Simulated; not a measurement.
# quartet SiH2SF: levels of theory compared

Wanted: a comparison of 6 runs (U-r2SCAN/STO-3G, U-r2SCAN0/STO-3G, U-revPBE/STO-3G, U-wB97X/STO-3G, UBLYP/STO-3G, FCI/STO-3G) of quartet SiH2SF. 

The calculation is run with an electronic-structure code.

72 further runs of the same task are left out: 4 that didn't finish, 68 set aside as unsound or not needed.

## (1) The structure to begin with

SiH2SF: 5 atoms, total charge 0, spin state quartet. As SMILES of the parent species, `F[SiH]S`. The shape is that of a PBE0-D4/def2-TZVP optimisation. This is one conformer, not always the lowest. That shape belongs to the parent species and isn't relaxed for this state.

Bond lengths: F1–Si2 1.603 Å, Si2–S3 2.122 Å, Si2–H4 1.489 Å, S3–H5 1.344 Å. Angles: F1–Si2–S3 112.5°, F1–Si2–H4 107.6°, S3–Si2–H4 105.3°, Si2–S3–H5 95.0°.

## (2) A single-point energy at U-r2SCAN/STO-3G (run 1)

Input file in.yaml:

```yaml
crystal:
  periodic: [false, false, false]
  atoms:
    - {symbol: F, position_ang: [-1.242300, -0.527200, 1.134200]}
    - {symbol: Si, position_ang: [-0.629400, -0.168000, -0.303300]}
    - {symbol: S, position_ang: [1.400700, 0.438500, -0.191800]}
    - {symbol: H, position_ang: [-0.621800, -1.416500, -1.115500]}
    - {symbol: H, position_ang: [1.142700, 1.599500, 0.435000]}
basis:
  gaussian:
    orbitals: STO-3G
accuracy: high
hamiltonian:
  xc: r2scan
magnetization:
  spin_polarized: true
  initial_magnetization: 3
```

Command:

```
$ dft run in.yaml --threads 1 --pin off --max-ram 2610MiB --events-out events.jsonl --progress --plain --runs-dir runs
```

Output:

```text
Warning: RAYON_NUM_THREADS=1 ignored (pool sized by the plan → 1); use --threads N
Functional definition: r2SCAN
  name "r2SCAN"
  parameter k0 = 0.174
  parameter k1 = 0.065
  parameter a1 = 4.9479
  exchange = r2scan_x(k0 = k0, k1 = k1, a1 = a1)
  correlation = r2scan_c
461 factors; integrals over basis functions are off by at most 2.7e-8 eV
mean field evaluation 1: about -21199.4881 eV, gradient 1.1e1 eV
mean field evaluation 2: about -21196.7227 eV, gradient 2.3e1 eV
mean field evaluation 4: about -21199.4859 eV, gradient 9.5e0 eV
mean field evaluation 8: about -21200.7002 eV, gradient 2.4e-1 eV
mean field evaluation 16: about -21200.7014 eV, gradient 1.3e-3 eV
mean field evaluation 32: about -21189.8483 eV, gradient 2.5e1 eV
mean field evaluation 64: about -21200.3569 eV, gradient 7.7e-2 eV
mean field -21200.70142392 eV, -779.1114069775 hartree, gradient 1.9e-8 eV, S^2 3.752674; 8 other end points of the search recorded, 0 dependent functions left out
reference -21200.70142466 eV, -779.1114070046 hartree; 22, 19 occupied and 3, 6 virtual orbitals, 461 factors
Total energy: -21200.70142466 eV, -779.1114070046 hartree
```

Run time: 12 s. Hardware: 1 thread of Arm Neoverse V1, shared host; peak memory 0.26 GiB.

## (3) The energy at U-r2SCAN0/STO-3G (run 2)

Input file run.yaml:

```yaml
crystal:
  periodic: [false, false, false]
  atoms:
    - {symbol: F, position_ang: [-1.242300, -0.527200, 1.134200]}
    - {symbol: Si, position_ang: [-0.629400, -0.168000, -0.303300]}
    - {symbol: S, position_ang: [1.400700, 0.438500, -0.191800]}
    - {symbol: H, position_ang: [-0.621800, -1.416500, -1.115500]}
    - {symbol: H, position_ang: [1.142700, 1.599500, 0.435000]}
basis:
  gaussian:
    orbitals: STO-3G
magnetization:
  spin_polarized: true
  initial_magnetization: 3
hamiltonian:
  xc: {name: r2SCAN0}
accuracy: high
```

Command:

```
$ dft run run.yaml --threads 1 --pin off --max-ram 2610MiB --events-out events.jsonl --progress --plain --runs-dir runs
```

Output:

```text
Warning: RAYON_NUM_THREADS=1 ignored (pool sized by the plan → 1); use --threads N
Functional definition: r2SCAN0
  name "r2SCAN0"
  parameter a = 0.25
[... 3 set-up lines as earlier in the session ...]
  exchange = (1 - a)*r2scan_x(k0 = k0, k1 = k1, a1 = a1) + a*exact_x
[... 1 set-up line as earlier in the session ...]
461 factors; integrals over basis functions are off by at most 2.7e-8 eV
mean field evaluation 1: about -21199.6760 eV, gradient 1.0e1 eV
mean field evaluation 2: about -21199.1985 eV, gradient 1.5e1 eV
mean field evaluation 4: about -21200.7995 eV, gradient 6.5e-1 eV
mean field evaluation 8: about -21200.8299 eV, gradient 1.5e-1 eV
mean field evaluation 16: about -21200.8306 eV, gradient 2.0e-4 eV
mean field evaluation 32: about -21200.6269 eV, gradient 6.3e-1 eV
mean field -21200.83063384 eV, -779.1161553546 hartree, gradient 1.4e-8 eV, S^2 3.754148; 4 other end points of the search recorded, 0 dependent functions left out
reference -21200.83063441 eV, -779.1161553754 hartree; 22, 19 occupied and 3, 6 virtual orbitals, 461 factors
Total energy: -21200.83063441 eV, -779.1161553754 hartree
```

It took 9 s on 1 thread of Arm Neoverse V1, shared host; peak memory 0.26 GiB.

Runs 3 to 4 aren't shown in full; the table further down has their settings and results.

## (4) The energy at UBLYP/STO-3G (run 5)

Input file molecule.yaml:

```yaml
crystal:
  periodic: [false, false, false]
  atoms:
    - {symbol: F, position_ang: [-1.242300, -0.527200, 1.134200]}
    - {symbol: Si, position_ang: [-0.629400, -0.168000, -0.303300]}
    - {symbol: S, position_ang: [1.400700, 0.438500, -0.191800]}
    - {symbol: H, position_ang: [-0.621800, -1.416500, -1.115500]}
    - {symbol: H, position_ang: [1.142700, 1.599500, 0.435000]}
basis:
  gaussian:
    orbitals: STO-3G
hamiltonian:
  xc: {name: BLYP}
accuracy: high
magnetization:
  spin_polarized: true
  initial_magnetization: 3
```

Command:

```
$ dft run molecule.yaml --threads 1 --pin off --max-ram 2610MiB --events-out events.jsonl --progress --plain --runs-dir runs
```

Output:

```text
Warning: RAYON_NUM_THREADS=1 ignored (pool sized by the plan → 1); use --threads N
Functional definition: BLYP
  name "BLYP"
  parameter beta = 0.0042
  parameter a = 0.04918
  parameter b = 0.132
  parameter c = 0.2533
  parameter d = 0.349
  exchange = b88_x(beta = beta)
  correlation = lyp_c(a = a, b = b, c = c, d = d)
461 factors; integrals over basis functions are off by at most 2.7e-8 eV
mean field evaluation 1: about -21197.7521 eV, gradient 1.2e1 eV
mean field evaluation 2: about -21195.0340 eV, gradient 2.2e1 eV
mean field evaluation 4: about -21188.5090 eV, gradient 3.0e1 eV
mean field evaluation 8: about -21199.4797 eV, gradient 1.1e0 eV
mean field evaluation 16: about -21199.4852 eV, gradient 1.3e-3 eV
mean field evaluation 32: about -21189.6598 eV, gradient 2.4e1 eV
mean field -21199.48516769 eV, -779.0667103854 hartree, gradient 4.9e-8 eV, S^2 3.750973; 6 other end points of the search recorded, 0 dependent functions left out
reference -21199.48520329 eV, -779.0667116936 hartree; 22, 19 occupied and 3, 6 virtual orbitals, 461 factors
Total energy: -21199.48520329 eV, -779.0667116936 hartree
```

Run time: 5.4 s. Hardware: 1 thread of Arm Neoverse V1, shared host; peak memory 0.14 GiB.

## (5) A single-point energy at FCI/STO-3G (run 6)

Input file job.yaml:

```yaml
crystal:
  periodic: [false, false, false]
  atoms:
    - symbol: F
      position_ang: [-1.242300, -0.527200, 1.134200]
    - symbol: Si
      position_ang: [-0.629400, -0.168000, -0.303300]
    - symbol: S
      position_ang: [1.400700, 0.438500, -0.191800]
    - symbol: H
      position_ang: [-0.621800, -1.416500, -1.115500]
    - symbol: H
      position_ang: [1.142700, 1.599500, 0.435000]
basis:
  gaussian:
    orbitals: STO-3G
magnetization:
  spin_polarized: true
  initial_magnetization: 3
correlation:
  method: fci
  frozen_orbitals: {F: 1, H: 0, S: 5, Si: 5}
accuracy: high
```

Command:

```
$ dft run job.yaml --threads 1 --pin off --max-ram 2610MiB --events-out events.jsonl --progress --plain --runs-dir runs
```

Output:

```text
Warning: RAYON_NUM_THREADS=1 ignored (pool sized by the plan → 1); use --threads N
Functional definition: HF
  name "HF"
  exchange = exact_x
  correlation = 0
461 factors; integrals over basis functions are off by at most 2.7e-8 eV
mean field evaluation 1: about -21158.9531 eV, gradient 1.1e1 eV
mean field evaluation 2: about -21159.0743 eV, gradient 1.1e1 eV
mean field evaluation 4: about -21160.7815 eV, gradient 2.0e0 eV
mean field evaluation 8: about -21161.1181 eV, gradient 7.7e-1 eV
mean field evaluation 16: about -21161.2437 eV, gradient 5.9e-7 eV
mean field evaluation 32: about -21160.5905 eV, gradient 5.6e0 eV
mean field -21161.24366214 eV, -777.6613609774 hartree, gradient 1.6e-8 eV, S^2 3.760130; 5 other end points of the search recorded, 0 dependent functions left out
11 core orbitals not correlated: weight in the atoms' cores, before any rotation towards them, 1.000 or more for the frozen orbitals, at most 0.000 for the correlated occupied ones
reference -21161.17855034 eV, -777.6589681632 hartree; 11, 8 occupied and 3, 6 virtual orbitals, 461 factors
state -21163.35938124 eV, -777.7391122203 hartree
Total energy: -21163.35938124 eV, -777.7391122203 hartree
```

Wall time 20 s (1 thread of Arm Neoverse V1, shared host); peak memory 0.23 GiB.

## (6) All runs side by side

| run | level | frozen core orbitals | energy (Eh) | ⟨S²⟩ | wall time |
| --- | --- | --- | --- | --- | --- |
| 1 | U-r2SCAN/STO-3G | – | -779.111407 | 3.753 | 12 s |
| 2 | U-r2SCAN0/STO-3G | – | -779.116155 | 3.754 | 9 s |
| 3 | U-revPBE/STO-3G | – | -779.011945 | 3.751 | 5.7 s |
| 4 | U-wB97X/STO-3G | – | -779.142188 | 3.754 | 16 s |
| 5 | UBLYP/STO-3G | – | -779.066712 | 3.751 | 5.4 s |
| 6 | FCI/STO-3G | 11 | -777.739112 | – | 20 s |

## (7) Summary of results

```
                                           quantity          value
                                run 6: total energy  -777.73911 Eh
run 6: correlation energy (11 core orbitals frozen)      -80.1 mEh
```

Totals of different functionals can't be ranked against each other. In runs 1, 2, 3, 4, 5, 6 the basis is minimal, so the values are rough. All runs together took 69 s, the longest 20 s.
